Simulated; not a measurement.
## Nudged elastic band run: BClFH₃

Input:

```yaml
crystal:
  periodic: [false, false, false]
  atoms:
    - { symbol: B, position_ang: [0.001544, 0.111134, 0.130662] }
    - { symbol: Cl, position_ang: [-0.012788, 0.63536, 1.858072] }
    - { symbol: H, position_ang: [1.048079, 0.168071, -0.426514] }
    - { symbol: H, position_ang: [-1.048895, 0.096474, -0.421702] }
    - { symbol: F, position_ang: [0.068653, -1.887406, 0.497868] }
    - { symbol: H, position_ang: [0.063706, -1.852833, 1.442315] }
basis:
  gaussian: { orbitals: "6-31G*" }
hamiltonian:
  xc: b3lyp
  dispersion: d4
neb:
  order_check: false
  images: 9
  f_tol: 0.05
  max_iterations: 60
  spring: 0.1
  final_atoms:
    - { symbol: B, position_ang: [0.01601795, -0.26736473, -0.76204898] }
    - { symbol: Cl, position_ang: [0.01802022, -0.59571602, 3.59507456] }
    - { symbol: H, position_ang: [1.06129798, 0.08716605, -1.21559604] }
    - { symbol: H, position_ang: [-1.05693548, 0.02941124, -1.19162299] }
    - { symbol: F, position_ang: [0.05018415, -1.06044332, 0.30868962] }
    - { symbol: H, position_ang: [0.03171418, -0.92225321, 2.34620482] }
  initial_path:
    images:
      - { positions_ang: [[0.001544, 0.111134, 0.130662], [-0.012788, 0.63536, 1.858072], [1.048079, 0.168071, -0.426514], [-1.048895, 0.096474, -0.421702], [0.068653, -1.887406, 0.497868], [0.063706, -1.852833, 1.442315]] }
      - { positions_ang: [[0.00083594, 0.09001273, 0.10553627], [-0.01094557, 0.50451645, 1.92943725], [1.04424616, 0.13794455, -0.45903814], [-1.04552737, 0.07852863, -0.45550676], [0.06958598, -1.81703344, 0.49807701], [0.06210387, -1.72316891, 1.46219537]] }
      - { positions_ang: [[0.00012788, 0.06889146, 0.08041055], [-0.00910313, 0.3736729, 2.00080251], [1.04041331, 0.10781809, -0.49156229], [-1.04215975, 0.06058326, -0.48931152], [0.07051895, -1.74666089, 0.49828602], [0.06050174, -1.59350482, 1.48207573]] }
      - { positions_ang: [[-0.00058018, 0.04777018, 0.05528482], [-0.0072607, 0.24282935, 2.07216776], [1.03658047, 0.07769164, -0.52408643], [-1.03879212, 0.04263788, -0.52311628], [0.07145193, -1.67628833, 0.49849503], [0.05889961, -1.46384073, 1.5019561]] }
      - { positions_ang: [[-0.00128824, 0.02664891, 0.0301591], [-0.00541827, 0.11198581, 2.14353301], [1.03274762, 0.04756519, -0.55661057], [-1.0354245, 0.02469251, -0.55692104], [0.0723849, -1.60591577, 0.49870404], [0.05729748, -1.33417665, 1.52183646]] }
      - { positions_ang: [[-0.0019963, 0.00552764, 0.00503337], [-0.00357583, -0.01885774, 2.21489827], [1.02891478, 0.01743873, -0.58913471], [-1.03205687, 0.00674714, -0.5907258], [0.07331788, -1.53554321, 0.49891305], [0.05569535, -1.20451256, 1.54171683]] }
      - { positions_ang: [[0.00160655, -0.04905083, -0.1483831], [0.00074338, -0.1342294, 2.49093352], [1.03539142, 0.0313842, -0.71442698], [-1.0370326, 0.01127996, -0.71090524], [0.06869113, -1.44052323, 0.46086836], [0.05089912, -1.14806069, 1.70261443]] }
      - { positions_ang: [[0.0052094, -0.10362931, -0.30179957], [0.00506259, -0.24960105, 2.76696878], [1.04186806, 0.04532966, -0.83971924], [-1.04200832, 0.01581278, -0.83108467], [0.06406439, -1.34550326, 0.42282368], [0.04610288, -1.09160882, 1.86351203]] }
      - { positions_ang: [[0.00881225, -0.15820778, -0.45521604], [0.0093818, -0.36497271, 3.04300404], [1.0483447, 0.05927512, -0.96501151], [-1.04698404, 0.0203456, -0.95126411], [0.05943764, -1.25048328, 0.38477899], [0.04130665, -1.03515695, 2.02440963]] }
      - { positions_ang: [[0.0124151, -0.21278625, -0.60863251], [0.01370101, -0.48034437, 3.3190393], [1.05482134, 0.07322058, -1.09030377], [-1.05195976, 0.02487842, -1.07144355], [0.0548109, -1.1554633, 0.34673431], [0.03651042, -0.97870508, 2.18530722]] }
      - { positions_ang: [[0.01601795, -0.26736473, -0.76204898], [0.01802022, -0.59571602, 3.59507456], [1.06129798, 0.08716605, -1.21559604], [-1.05693548, 0.02941124, -1.19162299], [0.05018415, -1.06044332, 0.30868962], [0.03171418, -0.92225321, 2.34620482]] }
```

Command:

```bash
$ dft run input.yaml --threads 1 --pin off --max-ram 2048MiB --backend cpu --events-out ev --progress --plain --runs-dir out
```

Output, in part (warnings, iteration lines, the closing report on the highest movable image, with atoms numbered from 0):

```
NEB end point (image 0): max|allowed force component| = 1.653e-2 eV/Å (the criterion of neb.relax_end_points is 1.000e-2)
NEB end point (image 10): max|allowed force component| = 1.857e-2 eV/Å (the criterion of neb.relax_end_points is 1.000e-2)
NEB iter   1: max|band force component| = 4.477e0 eV/Å  barrier→ = 1.7041 eV  barrier← = 2.3462 eV  Δτ_max = 0.2000 Å  (252 SCF iters)
NEB iter   2: max|band force component| = 2.691e0 eV/Å  barrier→ = 0.5571 eV  barrier← = 1.1992 eV  Δτ_max = 0.1991 Å  (243 SCF iters)
NEB iter   3: max|band force component| = 1.656e0 eV/Å  barrier→ = 0.6421 eV  barrier← = 1.2842 eV  Δτ_max = 0.1553 Å  (234 SCF iters)
NEB iter   4: max|band force component| = 1.626e0 eV/Å  barrier→ = 0.5322 eV  barrier← = 1.1743 eV  Δτ_max = 0.1023 Å  (233 SCF iters)
NEB iter   5: max|band force component| = 1.626e0 eV/Å  barrier→ = 0.5039 eV  barrier← = 1.1460 eV  Δτ_max = 0.0517 Å  (232 SCF iters)
NEB iter   6: max|band force component| = 1.214e0 eV/Å  barrier→ = 0.4601 eV  barrier← = 1.1022 eV  Δτ_max = 0.0515 Å  (219 SCF iters)
NEB iter   7: max|band force component| = 8.171e-1 eV/Å  barrier→ = 0.3710 eV  barrier← = 1.0130 eV  Δτ_max = 0.0516 Å  (220 SCF iters)
NEB iter   8: max|band force component| = 4.845e-1 eV/Å  barrier→ = 0.3398 eV  barrier← = 0.9818 eV  CI = image 3  Δτ_max = 0.1021 Å  (233 SCF iters)
NEB iter   9: max|band force component| = 4.686e-1 eV/Å  barrier→ = 0.3859 eV  barrier← = 1.0280 eV  CI = image 3  Δτ_max = 0.0510 Å  (226 SCF iters)
NEB iter  10: max|band force component| = 3.972e-1 eV/Å  barrier→ = 0.3858 eV  barrier← = 1.0279 eV  CI = image 3  Δτ_max = 0.0512 Å  (218 SCF iters)
NEB iter  11: max|band force component| = 9.590e-1 eV/Å  barrier→ = 0.3852 eV  barrier← = 1.0273 eV  CI = image 3  Δτ_max = 0.0259 Å  (212 SCF iters)
NEB iter  12: max|band force component| = 2.662e-1 eV/Å  barrier→ = 0.3850 eV  barrier← = 1.0271 eV  CI = image 3  Δτ_max = 0.0521 Å  (197 SCF iters)
NEB iter  13: max|band force component| = 5.742e-1 eV/Å  barrier→ = 0.3850 eV  barrier← = 1.0271 eV  CI = image 3  Δτ_max = 0.0255 Å  (193 SCF iters)
NEB iter  14: max|band force component| = 3.298e-1 eV/Å  barrier→ = 0.3850 eV  barrier← = 1.0271 eV  CI = image 3  Δτ_max = 0.0511 Å  (170 SCF iters)
NEB iter  15: max|band force component| = 4.065e-1 eV/Å  barrier→ = 0.3850 eV  barrier← = 1.0271 eV  CI = image 3  Δτ_max = 0.0256 Å  (193 SCF iters)
NEB iter  16: max|band force component| = 2.731e-1 eV/Å  barrier→ = 0.3850 eV  barrier← = 1.0271 eV  CI = image 3  Δτ_max = 0.0257 Å  (183 SCF iters)
NEB iter  17: max|band force component| = 7.959e-1 eV/Å  barrier→ = 0.3850 eV  barrier← = 1.0271 eV  CI = image 3  Δτ_max = 0.0128 Å  (195 SCF iters)
NEB iter  18: max|band force component| = 1.714e-1 eV/Å  barrier→ = 0.3850 eV  barrier← = 1.0271 eV  CI = image 3  Δτ_max = 0.0256 Å  (173 SCF iters)
NEB iter  19: max|band force component| = 2.656e-1 eV/Å  barrier→ = 0.3850 eV  barrier← = 1.0271 eV  CI = image 3  Δτ_max = 0.0128 Å  (187 SCF iters)
NEB iter  20: max|band force component| = 9.374e-2 eV/Å  barrier→ = 0.3850 eV  barrier← = 1.0271 eV  CI = image 3  Δτ_max = 0.0258 Å  (178 SCF iters)
NEB iter  21: max|band force component| = 5.580e-2 eV/Å  barrier→ = 0.3850 eV  barrier← = 1.0271 eV  CI = image 3  Δτ_max = 0.0256 Å  (179 SCF iters)
NEB iter  22: max|band force component| = 5.019e-1 eV/Å  barrier→ = 0.3850 eV  barrier← = 1.0271 eV  CI = image 3  Δτ_max = 0.0128 Å  (176 SCF iters)
NEB iter  23: max|band force component| = 3.096e-1 eV/Å  barrier→ = 0.3850 eV  barrier← = 1.0271 eV  CI = image 3  Δτ_max = 0.0255 Å  (179 SCF iters)
NEB iter  24: max|band force component| = 1.133e-1 eV/Å  barrier→ = 0.3850 eV  barrier← = 1.0271 eV  CI = image 3  Δτ_max = 0.0514 Å  (169 SCF iters)
NEB iter  25: max|band force component| = 3.681e-2 eV/Å  barrier→ = 0.3850 eV  barrier← = 1.0271 eV  CI = image 3  Δτ_max = 0.0000 Å  (372 SCF iters)
Total energy: -15964.69892493 eV, -586.6918642296 hartree
Atom 0 at     0.011767    -0.215905     0.006296 Å, force     0.000006    -0.000009    -0.000014 eV/Å
Atom 1 at     0.000646     0.218592     2.023892 Å, force    -0.000001    -0.000003     0.000011 eV/Å
Atom 2 at     1.052113     0.144632    -0.431740 Å, force    -0.000001     0.000002     0.000002 eV/Å
Atom 3 at    -1.050562     0.077732    -0.428923 Å, force    -0.000002    -0.000002     0.000003 eV/Å
Atom 4 at     0.059617    -1.702977     0.405757 Å, force    -0.000003    -0.000001    -0.000009 eV/Å
Atom 5 at     0.046718    -1.251274     1.505420 Å, force    -0.000000     0.000012     0.000008 eV/Å
Dipole moment:     0.005518    -0.171798     0.038589 e Å
```

The forces met the threshold. Another band between the same ends (9 images) ends at a top of the same energy, where a vibrational analysis finds 1 clearly imaginary mode. The orbitals stay closed-shell, which can raise the energy where a bond breaks towards radicals; this wasn't checked here.

Final band (atoms are numbered from 1 in the order of the input):

```json
{"image": "0", "path coordinate (Å)": "0.00", "energy (eV)": "0.00", "B1–Cl2 (Å)": "1.81", "F5–H6 (Å)": "0.95", "B1–F5 (Å)": "2.03"}
{"image": "1", "path coordinate (Å)": "0.29", "energy (eV)": "0.03", "B1–Cl2 (Å)": "1.84", "F5–H6 (Å)": "0.96", "B1–F5 (Å)": "1.85"}
{"image": "2", "path coordinate (Å)": "0.58", "energy (eV)": "0.19", "B1–Cl2 (Å)": "1.92", "F5–H6 (Å)": "1.01", "B1–F5 (Å)": "1.69"}
{"image": "3", "path coordinate (Å)": "0.88", "energy (eV)": "0.38", "B1–Cl2 (Å)": "2.06", "F5–H6 (Å)": "1.19", "B1–F5 (Å)": "1.54"}
{"image": "4", "path coordinate (Å)": "1.26", "energy (eV)": "-0.10", "B1–Cl2 (Å)": "2.34", "F5–H6 (Å)": "1.59", "B1–F5 (Å)": "1.40"}
{"image": "5", "path coordinate (Å)": "1.65", "energy (eV)": "-0.49", "B1–Cl2 (Å)": "2.71", "F5–H6 (Å)": "1.97", "B1–F5 (Å)": "1.35"}
{"image": "6", "path coordinate (Å)": "2.05", "energy (eV)": "-0.60", "B1–Cl2 (Å)": "3.04", "F5–H6 (Å)": "2.27", "B1–F5 (Å)": "1.34"}
{"image": "7", "path coordinate (Å)": "2.46", "energy (eV)": "-0.62", "B1–Cl2 (Å)": "3.39", "F5–H6 (Å)": "2.25", "B1–F5 (Å)": "1.33"}
{"image": "8", "path coordinate (Å)": "2.90", "energy (eV)": "-0.63", "B1–Cl2 (Å)": "3.75", "F5–H6 (Å)": "2.13", "B1–F5 (Å)": "1.33"}
{"image": "9", "path coordinate (Å)": "3.35", "energy (eV)": "-0.64", "B1–Cl2 (Å)": "4.08", "F5–H6 (Å)": "2.06", "B1–F5 (Å)": "1.33"}
{"image": "10", "path coordinate (Å)": "3.81", "energy (eV)": "-0.64", "B1–Cl2 (Å)": "4.37", "F5–H6 (Å)": "2.04", "B1–F5 (Å)": "1.33"}
```

Run time: 5.5 min on 1 thread of Arm Neoverse V1 (shared host), peak memory 0.11 GiB.
